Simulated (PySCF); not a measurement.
**One shape, several levels: doublet CH5B+**

Wanted: a comparison of 6 runs (U-r2SCAN/STO-3G, UB2PLYP/STO-3G, UB3LYP/STO-3G, UCCSDT/STO-3G, UCISD/STO-3G, FCI/STO-3G) of doublet CH5B+. 

Program for the calculation: PySCF 2.14.0.

2 further runs of the same task are left out: 2 set aside as unsound or not needed.

## 1. The system as given

CH5B+ has 7 atoms, charge +1, and is taken as a doublet. SMILES of the parent species: `[H]B([H])C`. The shape is that of a GFN2-xTB optimisation. That shape belongs to the parent species and isn't relaxed for this state.

Bond lengths: B1–C4 1.565 Å, B1–H2 1.170 Å, B1–H3 1.170 Å, C4–H5 1.093 Å, C4–H6 1.087 Å, C4–H7 1.088 Å. Angles: B1–C4–H5 107.0°, B1–C4–H6 114.5°, B1–C4–H7 113.9°, H2–B1–C4 120.0°, H3–B1–C4 120.6°, H5–C4–H6 106.4°, H5–C4–H7 105.8°, H6–C4–H7 108.6°, H2–B1–H3 119.4°.

## 2. The energy at U-r2SCAN/STO-3G (run 1)

Input file job.py:

```python
from pyscf import gto, dft

mol = gto.M(
    atom='''
B      0.840626     1.476065     0.011830
H      3.051794     1.478371     0.016989
H     -0.245060     3.397917    -0.116010
C     -0.637140    -1.084646     0.075060
H     -0.766473    -1.756274    -1.872983
H     -2.566796    -0.937795     0.766284
H      0.323049    -2.573637     1.118812
''',
    spin=1,
    basis='sto-3g',
    max_memory=1860,
    verbose=3,
    charge=1,
    unit='bohr',
)

myscf = dft.UKS(mol, xc='r2scan')
myscf.conv_tol = 1e-10
myscf.grids.level = 5
myscf.kernel()
if not myscf.converged:
    myscf = myscf.newton().run(myscf.mo_coeff, myscf.mo_occ)

etot = myscf.e_tot
print('E(%s) = %.9f' % ('R2SCAN', etot))
```

Command:

```console
$ OMP_NUM_THREADS=1 python job.py
```

The log of the run:

```text
converged SCF energy = -64.6965423098404  <S^2> = 0.75327611  2S+1 = 2.0032734
E(R2SCAN) = -64.696542310
```

Run time: 7.2 s. Hardware: 1 thread of Arm Neoverse V2, shared host; peak memory 0.21 GiB.

## 3. A single-point energy at UB2PLYP/STO-3G (run 2)

Input file job.py:

```python
from pyscf import gto, dft, mp

system = gto.M(
    atom='''
B      0.840626     1.476065     0.011830
H      3.051794     1.478371     0.016989
H     -0.245060     3.397917    -0.116010
C     -0.637140    -1.084646     0.075060
H     -0.766473    -1.756274    -1.872983
H     -2.566796    -0.937795     0.766284
H      0.323049    -2.573637     1.118812
''',
    unit='bohr',
    basis='sto-3g',
    spin=1,
    charge=1,
    verbose=3,
    max_memory=1860,
)

mf = dft.UKS(system)
mf.xc = '0.53*HF + 0.47*B88, 0.73*LYP'
mf.grids.level = 5
mf.conv_tol = 1e-10
mf.kernel()
if not mf.converged:
    mf = mf.newton().run(mf.mo_coeff, mf.mo_occ)

pt = mp.MP2(mf, frozen=2).run()
etot = mf.e_tot + 0.27 * pt.e_corr
print('PT2 part  %.8f' % (0.27 * pt.e_corr))
print('E = %.10f Eh' % etot)
```

Command:

```console
$ OMP_NUM_THREADS=1 python job.py
```

The log of the run:

```text
WARN: HOMO -0.316271869702145 >= LUMO -0.316271869702146

converged SCF energy = -64.5716103160155  <S^2> = 0.7570041  2S+1 = 2.0069919
E(UMP2) = -64.6886036768013  E_corr = -0.116993360785781
E(SCS-UMP2) = -64.6964971600341  E_corr = -0.124886844018665
PT2 part  -0.03158821
E = -64.6031985234 Eh
```

It took 6.6 s on 1 thread of Arm Neoverse V2, shared host; peak memory 0.19 GiB.

Runs 3 to 4 aren't shown in full; the table further down has their settings and results.

## 4. A single-point energy at UCISD/STO-3G (run 5)

Input file run.py:

```python
from pyscf import gto, ci

mol = gto.M(
    atom=[
    ('B', (0.444840, 0.781100, 0.006260)),
    ('H', (1.614940, 0.782320, 0.008990)),
    ('H', (-0.129680, 1.798100, -0.061390)),
    ('C', (-0.337160, -0.573970, 0.039720)),
    ('H', (-0.405600, -0.929380, -0.991140)),
    ('H', (-1.358290, -0.496260, 0.405500)),
    ('H', (0.170950, -1.361910, 0.592050)),
],
    max_memory=1860,
    basis='sto-3g',
    charge=1,
    spin=1,
    verbose=3,
)

mf = mol.UHF()
mf.conv_tol = 1e-10
mf.kernel()
if not mf.converged:
    mf = mf.newton().run(mf.mo_coeff, mf.mo_occ)

cisd = ci.CISD(mf, frozen=2)
cisd.kernel()
e_tot = cisd.e_tot
print('E = %.10f Eh' % e_tot)
```

Command:

```console
$ OMP_NUM_THREADS=1 python run.py
```

The log of the run:

```text
converged SCF energy = -64.2696323192047  <S^2> = 0.75464867  2S+1 = 2.0046433
E(UCISD) = -64.37434231482379  E_corr = -0.1047099956190887
E = -64.3743423148 Eh
```

It took 0.72 s on 1 thread of Arm Neoverse V2, shared host; peak memory 0.12 GiB.

## 5. The energy at FCI/STO-3G (run 6)

Input file calc.py:

```python
from pyscf import gto, scf, mcscf

mol = gto.Mole()
mol.atom = '''
B      0.840626     1.476065     0.011830
H      3.051794     1.478371     0.016989
H     -0.245060     3.397917    -0.116010
C     -0.637140    -1.084646     0.075060
H     -0.766473    -1.756274    -1.872983
H     -2.566796    -0.937795     0.766284
H      0.323049    -2.573637     1.118812
'''
mol.max_memory = 1860
mol.basis = 'sto-3g'
mol.verbose = 4
mol.spin = 1
mol.charge = 1
mol.unit = 'bohr'
mol.build()

mf = scf.ROHF(mol)
mf.conv_tol = 1e-10
mf.kernel()
if not mf.converged:
    mf = mf.newton().run(mf.mo_coeff, mf.mo_occ)

cas = mcscf.CASCI(mf, mf.mo_coeff.shape[-1] - 2, (mol.nelec[0] - 2, mol.nelec[1] - 2))  # full CI above the frozen core
cas.fix_spin_(ss=0.75)
cas.kernel()
energy = cas.e_tot
print('Final energy', energy)
```

Command:

```console
$ OMP_NUM_THREADS=1 python calc.py
```

The log of the run:

```text
PySCF version 2.14.0

[... 65 lines left out ...]
converged SCF energy = -64.2679144145915
[... 1 line left out ...]
******** <class 'pyscf.mcscf.casci.CASCI'> ********
CAS (6e+5e, 13o), ncore = 2, nvir = 0
natorb = False
canonicalization = True
sorting_mo_energy = False
******** <class 'pyscf.fci.addons.SpinPenaltyFCISolver'> ********
max. cycles = 200
conv_tol = 1e-08
davidson only = True
linear dependence = 1e-12
level shift = 0.001
max iter space = 12
nroots = 1
pspace_size = 400
spin = None
Density matrix diagonal elements [1.98216296 1.9662834  1.97570484 1.970233   1.96721363 1.01199861
 0.01388719 0.02403103 0.01721274 0.02064413 0.01712027 0.0146682
 0.01884   ]
CASCI converged
CASCI E = -64.3809299722597  E(CI) = -29.4654251726058  S^2 = 0.7500000
Final energy -64.38092997225974
```

It took 1.8 min on 1 thread of Arm Neoverse V2, shared host; peak memory 0.6 GiB.

## 6. All runs side by side

```
run            level  frozen core orbitals  integration grid  energy (Eh)  HOMO energy (eV)  LUMO energy (eV)   ⟨S²⟩  wall time
  1  U-r2SCAN/STO-3G                     –                 5   -64.696542            -15.80            -15.19  0.753      7.2 s
  2   UB2PLYP/STO-3G                     2                 5   -64.603199            -18.15            -13.23  0.757      6.6 s
  3    UB3LYP/STO-3G                     –                 5   -64.745134            -16.71            -14.71  0.753      5.1 s
  4    UCCSDT/STO-3G                     2                 –   -64.380860            -20.16             -9.78  0.755      3.3 s
  5     UCISD/STO-3G                     2                 –   -64.374342            -20.16             -9.78  0.755     0.72 s
  6       FCI/STO-3G                     2                 –   -64.380930                 –                 –      –    1.8 min
```

## 7. Outcome

| quantity | value |
| --- | --- |
| run 6: total energy | -64.38093 Eh |
| run 6: correlation energy (2 core orbitals frozen) | -113.0 mEh |

Against full CI in this basis: UCCSDT +0.1 mEh; UCISD +6.6 mEh. Totals of different functionals can't be ranked against each other. In runs 1, 2, 3, 4, 5, 6 the basis is minimal, so the values are rough. All runs together took 2.2 min, the longest 1.8 min.
